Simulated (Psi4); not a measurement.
# CH3AlO (SMILES [CH3][Al]=[O]) at B3LYP/def2-QZVP (density fitting, sweep point 5), part 2 of 2

Psi4 1.11. The steps go on from the part before.

## (3) The triplet at the same level

Contents of ch3alo.py:

```python
import psi4

psi4.set_memory('1600 MB')
psi4.set_num_threads(1)
psi4.core.set_output_file('output.dat', False)

m = psi4.geometry("""
0 3
C     -0.412500     0.498200    -0.315400
Al     0.696700    -0.841400     0.532500
O      1.611700    -1.946300     1.232100
H      0.065200     1.479100    -0.263900
H     -1.383600     0.560900     0.180800
H     -0.577400     0.249400    -1.366100
symmetry c1
""")

options = {'basis': 'def2-QZVP', 'reference': 'uks', 'puream': True, 'scf_type': 'df', 'dft_radial_points': 99, 'dft_spherical_points': 590, 'maxiter': 150}
psi4.set_options(options)

e = psi4.energy("b3lyp")
print(f'total energy {e:.8f} hartree = {e * 27.211386:.5f} eV')
```

Started as:

```console
$ python ch3alo.py
```

output.dat:

```text
=> Loading Basis Set <=

    Name: DEF2-QZVP
    Role: ORBITAL
    Keyword: BASIS

         ---------------------------------------------------------
                                   SCF
                              UKS Reference
                        1 Threads,   1525 MiB Core
         ---------------------------------------------------------

  ==> Geometry <==

    Molecular point group: c1
    Full point group: C1

    Geometry (in Angstrom), charge = 0, multiplicity = 3:

       Center              X                  Y                   Z               Mass
    ------------   -----------------  -----------------  -----------------  -----------------
         C           -1.062783685352     1.283501906255    -0.812463779301    12.000000000000
         AL           0.046416314648    -0.056098093745     0.035436220699    26.981538530000
         O            0.961416314648    -1.160998093745     0.735036220699    15.994914619570
         H           -0.585083685352     2.264401906255    -0.760963779301     1.007825032230
         H           -2.033883685352     1.346201906255    -0.316263779301     1.007825032230
         H           -1.227683685352     1.034701906255    -1.863163779301     1.007825032230

  Running in c1 symmetry.

  Rotational constants: A =      5.32716  B =      0.16349  C =      0.16349 [cm^-1]
  Rotational constants: A = 159704.10692  B =   4901.19186  C =   4901.18982 [MHz]
  Nuclear repulsion =   83.909553177892164

  Charge       = 0
  Multiplicity = 3
  Electrons    = 30
  Nalpha       = 16
  Nbeta        = 14

  ==> Algorithm <==

  SCF Algorithm Type is DF.
  DIIS enabled.
  MOM disabled.
  Fractional occupation disabled.
  Guess Type is SAD.
  Energy threshold   = 1.00e-06
  Density threshold  = 1.00e-06
  Integral threshold = 1.00e-12

  ==> Primary Basis <==

  Basis Set: DEF2-QZVP
    Blend: DEF2-QZVP
    Number of shells: 86
    Number of basis functions: 274
    Number of Cartesian functions: 335
    Spherical Harmonics?: true
    Max angular momentum: 4

  ==> DFT Potential <==

   => LibXC <=

    Version 7.1.2

   => Composite Functional: B3LYP <=

    B3LYP Hyb-GGA Exchange-Correlation Functional

    Deriv               =              1
    GGA                 =           TRUE
    Meta                =          FALSE

    Exchange Hybrid     =           TRUE
    MP2 Hybrid          =          FALSE

   => Exchange Functionals <=

    0.0800   Slater exchange
    0.7200         Becke 88

   => Exact (HF) Exchange <=

    0.2000               HF

   => Correlation Functionals <=

    0.1900   Vosko, Wilk & Nusair (VWN5_RPA)
    0.8100   Lee, Yang & Parr

   => LibXC Density Thresholds  <==

    XC_HYB_GGA_XC_B3LYP:  1.00E-15

   => Molecular Quadrature <=

    Radial Scheme          =       TREUTLER
    Pruning Scheme         =           NONE
    Nuclear Scheme         =       TREUTLER

    Blocking Scheme        =         OCTREE
    BS radius alpha        =              1
    Pruning alpha          =              1
    Radial Points          =             99
    Spherical Points       =            590
    Total Points           =         336756
    Total Blocks           =           2457
    Max Points             =            256
    Max Functions          =            260
    Weights Tolerance      =       1.00E-15

   => Loading Basis Set <=

    Name: (DEF2-QZVP AUX)
    Role: JKFIT
    Keyword: DF_BASIS_SCF

  ==> Integral Setup <==

  DFHelper Memory: AOs need 0.189 GiB; user supplied 0.189 GiB.
  SCF_SUBTYPE=INCORE selected. In-core MEM_DF algorithm will be used.
  Using in-core AOs.

  ==> MemDFJK: Density-Fitted J/K Matrices <==

    J tasked:                   Yes
    K tasked:                   Yes
    wK tasked:                   No
    Memory [MiB]:               193
    Algorithm:                 Core
    Schwarz Cutoff:           1E-12
    Mask sparsity (%):       7.6349
    Fitting Condition:        1E-10

   => Auxiliary Basis Set <=

  Basis Set: (DEF2-QZVP AUX)
    Blend: DEF2-UNIVERSAL-JKFIT
    Number of shells: 106
    Number of basis functions: 334
    Number of Cartesian functions: 397
    Spherical Harmonics?: true
    Max angular momentum: 4

  Cached 33.3% of DFT collocation blocks in 0.647 [GiB].

  Minimum eigenvalue in the overlap matrix is 1.1234814062E-04.
  Reciprocal condition number of the overlap matrix is 1.2279149737E-05.
    Using symmetric orthogonalization.

  ==> Pre-Iterations <==

  SCF Guess: Superposition of Atomic Densities via on-the-fly atomic UHF (no occupation information).

   -------------------------
    Irrep   Nso     Nmo
   -------------------------
     A        274     274
   -------------------------
    Total     274     274
   -------------------------

  ==> Iterations <==

                           Total Energy        Delta E     RMS |[F,P]|

   @DF-UKS iter SAD:  -356.75940617932145   -3.56759e+02   0.00000e+00
   @DF-UKS iter   1:  -357.04653032469855   -2.87124e-01   3.75400e-03 DIIS/ADIIS
   @DF-UKS iter   2:  -356.38360437675550    6.62926e-01   4.73792e-03 DIIS/ADIIS
   @DF-UKS iter   3:  -357.51228747340690   -1.12868e+00   6.03476e-04 DIIS/ADIIS
   @DF-UKS iter   4:  -357.52730542664364   -1.50180e-02   2.49393e-04 DIIS/ADIIS
   @DF-UKS iter   5:  -357.52858565634472   -1.28023e-03   1.20293e-04 DIIS/ADIIS
   @DF-UKS iter   6:  -357.52901719593171   -4.31540e-04   2.78853e-05 DIIS
   @DF-UKS iter   7:  -357.52904734915768   -3.01532e-05   6.05023e-06 DIIS
   @DF-UKS iter   8:  -357.52905013622006   -2.78706e-06   1.60063e-06 DIIS
   @DF-UKS iter   9:  -357.52905031994021   -1.83720e-07   5.61072e-07 DIIS
  Energy and wave function converged.

  ==> Post-Iterations <==

   Electrons on quadrature grid:
      Nalpha   =   15.9999997898 ; deviation = -2.102e-07
      Nbeta    =   13.9999998530 ; deviation = -1.470e-07
      Ntotal   =   29.9999996428 ; deviation = -3.572e-07

   @Spin Contamination Metric:   3.446074042E-03
   @S^2 Expected:                2.000000000E+00
   @S^2 Observed:                2.003446074E+00
   @S   Expected:                1.000000000E+00
   @S   Observed:                1.000000000E+00

    Orbital Energies [Eh]
    ---------------------

    Alpha Occupied:

       1A    -56.043543     2A    -19.187559     3A    -10.156777
       4A     -4.147914     5A     -2.702923     6A     -2.701195
       7A     -2.695733     8A     -1.001761     9A     -0.699654
      10A     -0.443439    11A     -0.433915    12A     -0.414233
      13A     -0.413801    14A     -0.377485    15A     -0.348638
      16A     -0.140727

    Alpha Virtual:

      17A     -0.059823    18A     -0.050008    19A      0.019908
      20A      0.051627    21A      0.053115    22A      0.058725
      23A      0.078590    24A      0.079534    25A      0.098470
      26A      0.118381    27A      0.119601    28A      0.153570
      29A      0.164066    30A      0.166668    31A      0.196130
      32A      0.202949    33A      0.239423    34A      0.275836
      35A      0.300955    36A      0.301683    37A      0.350479
      38A      0.358729    39A      0.369493    40A      0.394527
      41A      0.421207    42A      0.421635    43A      0.435407
      44A      0.435757    45A      0.450980    46A      0.456204
      47A      0.461288    48A      0.478556    49A      0.480090
      50A      0.496269    51A      0.500782    52A      0.509106
      53A      0.536611    54A      0.590357    55A      0.596504
      56A      0.638100    57A      0.639236    58A      0.673882
      59A      0.731248    60A      0.807379    61A      0.807579
      62A      0.838486    63A      0.872849    64A      0.880082
      65A      0.888912    66A      0.927193    67A      0.972978
      68A      0.973419    69A      1.006513    70A      1.020861
      71A      1.023101    72A      1.067062    73A      1.090974
      74A      1.094245    75A      1.144136    76A      1.202194
      77A      1.208741    78A      1.221380    79A      1.222630
      80A      1.235533    81A      1.266007    82A      1.268189
      83A      1.358611    84A      1.376273    85A      1.382217
      86A      1.398758    87A      1.418975    88A      1.488477
      89A      1.488605    90A      1.495061    91A      1.499590
      92A      1.517195    93A      1.538742    94A      1.539451
      95A      1.539929    96A      1.616463    97A      1.648816
      98A      1.664870    99A      1.771964   100A      1.787806
     101A      1.822769   102A      1.840840   103A      1.863368
     104A      1.864015   105A      1.923658   106A      1.926100
     107A      1.991066   108A      1.993268   109A      2.020088
     110A      2.069400   111A      2.129463   112A      2.142127
     113A      2.143911   114A      2.170063   115A      2.181524
     116A      2.185194   117A      2.242024   118A      2.244367
     119A      2.244431   120A      2.477087   121A      2.483071
     122A      2.510663   123A      2.540022   124A      2.541575
     125A      2.579287   126A      2.661790   127A      2.709197
     128A      2.710310   129A      2.798595   130A      2.803301
     131A      2.878048   132A      2.908584   133A      2.925673
     134A      2.928019   135A      2.947454   136A      2.947916
     137A      3.052192   138A      3.078243   139A      3.097507
     140A      3.150830   141A      3.245843   142A      3.246601
     143A      3.299386   144A      3.409832   145A      3.454512
     146A      3.455011   147A      3.603348   148A      3.626543
     149A      3.627630   150A      3.654986   151A      3.749993
     152A      3.756854   153A      3.776899   154A      3.851950
     155A      3.856597   156A      3.895526   157A      3.941742
     158A      3.942452   159A      4.134221   160A      4.142066
     161A      4.231076   162A      4.250810   163A      4.309433
     164A      4.312598   165A      4.349488   166A      4.776532
     167A      4.862705   168A      4.879157   169A      5.130498
     170A      5.178022   171A      5.184291   172A      5.251329
     173A      5.255208   174A      5.376061   175A      5.627985
     176A      5.629756   177A      5.744838   178A      5.757307
     179A      5.757645   180A      5.776084   181A      5.858310
     182A      5.858631   183A      5.927857   184A      6.010080
     185A      6.010378   186A      6.109656   187A      6.117098
     188A      6.238106   189A      6.238603   190A      6.346133
     191A      6.351732   192A      6.352006   193A      6.491036
     194A      6.494094   195A      6.494420   196A      6.515756
     197A      6.759399   198A      6.759612   199A      6.896121
     200A      7.003376   201A      7.029605   202A      7.317147
     203A      7.317610   204A      7.403000   205A      7.403263
     206A      7.403287   207A      7.585587   208A      7.589307
     209A      7.610708   210A      7.620981   211A      7.643848
     212A      7.644385   213A      7.722142   214A      7.722381
     215A      7.801616   216A      7.801681   217A      8.036014
     218A      8.231886   219A      8.260123   220A      8.260338
     221A      8.306029   222A      8.319134   223A      8.319162
     224A      8.366026   225A      8.366168   226A      8.432336
     227A      8.525732   228A      8.726415   229A      8.776557
     230A      8.776659   231A      8.796491   232A      8.799428
     233A      8.799436   234A      8.800934   235A      8.850991
     236A      8.851489   237A      8.857828   238A      8.865189
     239A      8.866634   240A      8.904206   241A      8.948682
     242A      9.247582   243A      9.664828   244A      9.665080
     245A      9.808255   246A      9.808294   247A      9.842751
     248A      9.991359   249A     10.222672   250A     10.222996
     251A     10.471269   252A     10.859757   253A     10.860979
     254A     11.122331   255A     11.125212   256A     11.444094
     257A     11.493923   258A     11.543733   259A     11.800425
     260A     11.803210   261A     11.954037   262A     11.956434
     263A     12.237945   264A     12.289551   265A     12.479886
     266A     12.808725   267A     13.097871   268A     13.767095
     269A     28.884125   270A     46.099337   271A     47.843933
     272A    147.974077   273A    252.799622   274A    254.632877

    Beta Occupied:

       1A    -56.042550     2A    -19.161607     3A    -10.151099
       4A     -4.145917     5A     -2.700664     6A     -2.699794
       7A     -2.694520     8A     -0.922864     9A     -0.690297
      10A     -0.410791    11A     -0.410788    12A     -0.402788
      13A     -0.351924    14A     -0.324494

    Beta Virtual:

      15A     -0.219761    16A     -0.066450    17A     -0.028299
      18A     -0.021621    19A      0.021989    20A      0.056351
      21A      0.056623    22A      0.070086    23A      0.089280
      24A      0.089548    25A      0.101643    26A      0.123192
      27A      0.123415    28A      0.156669    29A      0.172851
      30A      0.174428    31A      0.208107    32A      0.214250
      33A      0.249071    34A      0.281564    35A      0.303430
      36A      0.303635    37A      0.359989    38A      0.360729
      39A      0.375482    40A      0.401674    41A      0.439745
      42A      0.440005    43A      0.443957    44A      0.454456
      45A      0.465602    46A      0.465737    47A      0.470522
      48A      0.490913    49A      0.491484    50A      0.502732
      51A      0.513077    52A      0.517951    53A      0.548289
      54A      0.604464    55A      0.605605    56A      0.642132
      57A      0.642196    58A      0.676421    59A      0.739712
      60A      0.811301    61A      0.811348    62A      0.848303
      63A      0.886486    64A      0.886914    65A      0.902780
      66A      0.942781    67A      0.981049    68A      0.981419
      69A      1.019342    70A      1.025065    71A      1.025174
      72A      1.070878    73A      1.098961    74A      1.099243
      75A      1.150692    76A      1.220811    77A      1.221109
      78A      1.238972    79A      1.239355    80A      1.249801
      81A      1.284770    82A      1.287102    83A      1.362433
      84A      1.386197    85A      1.386336    86A      1.426053
      87A      1.432288    88A      1.508134    89A      1.508506
      90A      1.510029    91A      1.510391    92A      1.536844
      93A      1.556619    94A      1.572460    95A      1.572539
      96A      1.630419    97A      1.675608    98A      1.681335
      99A      1.799333   100A      1.802057   101A      1.824283
     102A      1.853714   103A      1.872344   104A      1.872430
     105A      1.934488   106A      1.934656   107A      1.995883
     108A      1.996537   109A      2.029486   110A      2.078926
     111A      2.138416   112A      2.150329   113A      2.150382
     114A      2.172178   115A      2.191143   116A      2.191704
     117A      2.249916   118A      2.250244   119A      2.251141
     120A      2.485718   121A      2.486501   122A      2.519856
     123A      2.544111   124A      2.544192   125A      2.583988
     126A      2.671133   127A      2.712547   128A      2.712667
     129A      2.811292   130A      2.811814   131A      2.879219
     132A      2.918576   133A      2.931764   134A      2.932111
     135A      2.954105   136A      2.954249   137A      3.071622
     138A      3.087060   139A      3.132164   140A      3.192885
     141A      3.249375   142A      3.249610   143A      3.310459
     144A      3.418307   145A      3.470825   146A      3.471668
     147A      3.615505   148A      3.659006   149A      3.662175
     150A      3.663571   151A      3.773586   152A      3.787204
     153A      3.789582   154A      3.864811   155A      3.865951
     156A      3.918685   157A      3.987948   158A      3.994029
     159A      4.152083   160A      4.153632   161A      4.258736
     162A      4.262403   163A      4.320506   164A      4.321292
     165A      4.368261   166A      4.789491   167A      4.885376
     168A      4.885384   169A      5.200638   170A      5.202103
     171A      5.219043   172A      5.264816   173A      5.269846
     174A      5.381752   175A      5.636249   176A      5.636455
     177A      5.755220   178A      5.765898   179A      5.765985
     180A      5.787974   181A      5.863138   182A      5.863213
     183A      5.928178   184A      6.013785   185A      6.013903
     186A      6.111105   187A      6.126397   188A      6.241565
     189A      6.241587   190A      6.358582   191A      6.358746
     192A      6.364105   193A      6.499093   194A      6.499341
     195A      6.501088   196A      6.522228   197A      6.772790
     198A      6.772815   199A      6.905415   200A      7.008818
     201A      7.039048   202A      7.319212   203A      7.319481
     204A      7.404594   205A      7.404630   206A      7.406045
     207A      7.592934   208A      7.594426   209A      7.611217
     210A      7.624631   211A      7.645936   212A      7.646243
     213A      7.725186   214A      7.725379   215A      7.804226
     216A      7.804258   217A      8.038406   218A      8.235412
     219A      8.263856   220A      8.264053   221A      8.306265
     222A      8.319582   223A      8.319612   224A      8.366772
     225A      8.366875   226A      8.436441   227A      8.527610
     228A      8.743601   229A      8.800855   230A      8.800983
     231A      8.843038   232A      8.843586   233A      8.844519
     234A      8.852841   235A      8.856580   236A      8.857104
     237A      8.863461   238A      8.898311   239A      8.902574
     240A      8.958076   241A      8.958641   242A      9.265045
     243A      9.667132   244A      9.667277   245A      9.810287
     246A      9.810335   247A      9.845942   248A      9.992636
     249A     10.227316   250A     10.227588   251A     10.472363
     252A     10.948697   253A     10.952382   254A     11.185003
     255A     11.190586   256A     11.485517   257A     11.561307
     258A     11.575514   259A     11.812361   260A     11.814094
     261A     12.039218   262A     12.049169   263A     12.305059
     264A     12.326327   265A     12.525718   266A     12.815841
     267A     13.102620   268A     13.818101   269A     28.892670
     270A     46.101428   271A     47.882528   272A    147.978954
     273A    252.811729   274A    254.634649

    Final Occupation by Irrep:
              A
    DOCC [    14 ]
    SOCC [     2 ]
    NA   [    16 ]
    NB   [    14 ]

  @DF-UKS Final Energy:  -357.52905031994021

   => Energetics <=

    Nuclear Repulsion Energy =             83.9095531778921639
    One-Electron Energy =                -660.3194059428847140
    Two-Electron Energy =                 246.1775572673209354
    DFT Exchange-Correlation Energy =     -27.2967548222685572
    Empirical Dispersion Energy =           0.0000000000000000
    VV10 Nonlocal Energy =                  0.0000000000000000
    Total Energy =                       -357.5290503199402110

  UHF NO Occupations:
  HONO-2 :   14  A 1.9992575
  HONO-1 :   15  A 1.0000000
  HONO-0 :   16  A 1.0000000
  LUNO+0 :   17  A 0.0007425
  LUNO+1 :   18  A 0.0004890
  LUNO+2 :   19  A 0.0001988
  LUNO+3 :   20  A 0.0001870

Computation Completed

Properties will be evaluated at   0.000000,   0.000000,   0.000000 [a0]

Properties computed using the SCF density matrix

 Multipole Moments:

 ------------------------------------------------------------------------------------
     Multipole            Electronic (a.u.)      Nuclear  (a.u.)        Total (a.u.)
 ------------------------------------------------------------------------------------

 L = 1.  Multiply by 2.5417464519 to convert [e a0] to [Debye]
 Dipole X            :          3.2868590           -3.6445458           -0.3576868
 Dipole Y            :         -3.9712420            4.4012802            0.4300382
 Dipole Z            :          2.5147576           -2.7858595           -0.2711019
 Magnitude           :                                                    0.6215858

 ------------------------------------------------------------------------------------

	total time  =         78 seconds =       1.30 minutes
```

Standard output:

```text
total energy -357.52905032 hartree = -9728.86099 eV
```

Wall time 80 s (1 thread of Intel Xeon Platinum 8259CL at 2.50GHz (Skylake/Cascade Lake), shared host); peak memory 1.1 GiB.

## (4) Results

This closing draws on all 2 parts.

Level: B3LYP/def2-QZVP (density fitting, sweep point 5).

| quantity | value |
| --- | --- |
| singlet: total energy | -357.66183 Eh |
| singlet: dipole moment | 5.86 D |
| singlet: HOMO energy | -7.06 eV |
| singlet: LUMO energy | -1.90 eV |
| singlet: HOMO–LUMO gap | 5.15 eV |
| triplet: total energy | -357.52905 Eh |
| triplet: dipole moment | 1.58 D |
| triplet: HOMO energy (highest over α and β) | -3.83 eV |
| triplet: ⟨S²⟩ | 2.003 |
| vertical energy of the triplet above the singlet | 3.613 eV |

At this shape the triplet lies 3.61 eV (349 kJ/mol) above the singlet.
